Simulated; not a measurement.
We consider rock-salt SrS, described by PBE-D3(BJ) (plane waves, PAW).

Run with plane-wave cutoff 520 eV, 10×10×10 k mesh, Fermi–Dirac smearing 0.01 eV, scalar-relativistic PAW data made under PBE.

Properties against volume:

```json
[
 {"V (Å³/atom)": "25.174", "P (GPa)": "3.71", "direct gap at Γ (eV)": "4.132", "smallest gap on the k mesh (eV)": "2.299"},
 {"V (Å³/atom)": "25.709", "P (GPa)": "2.34", "direct gap at Γ (eV)": "4.009", "smallest gap on the k mesh (eV)": "2.351"},
 {"V (Å³/atom)": "26.245", "P (GPa)": "1.11", "direct gap at Γ (eV)": "3.890", "smallest gap on the k mesh (eV)": "2.399"},
 {"V (Å³/atom)": "26.780", "P (GPa)": "0.00", "direct gap at Γ (eV)": "3.777", "smallest gap on the k mesh (eV)": "2.444"},
 {"V (Å³/atom)": "27.316", "P (GPa)": "-0.99", "direct gap at Γ (eV)": "3.668", "smallest gap on the k mesh (eV)": "2.485"},
 {"V (Å³/atom)": "27.852", "P (GPa)": "-1.89", "direct gap at Γ (eV)": "3.563", "smallest gap on the k mesh (eV)": "2.523"},
 {"V (Å³/atom)": "28.387", "P (GPa)": "-2.70", "direct gap at Γ (eV)": "3.462", "smallest gap on the k mesh (eV)": "2.558"}
]
```

The fundamental gap (2.44 eV at the equilibrium volume, with added k points) lies elsewhere than Γ–Γ.

Spin–orbit coupling is not included.

The program is a quantum-chemistry and plane-wave code.
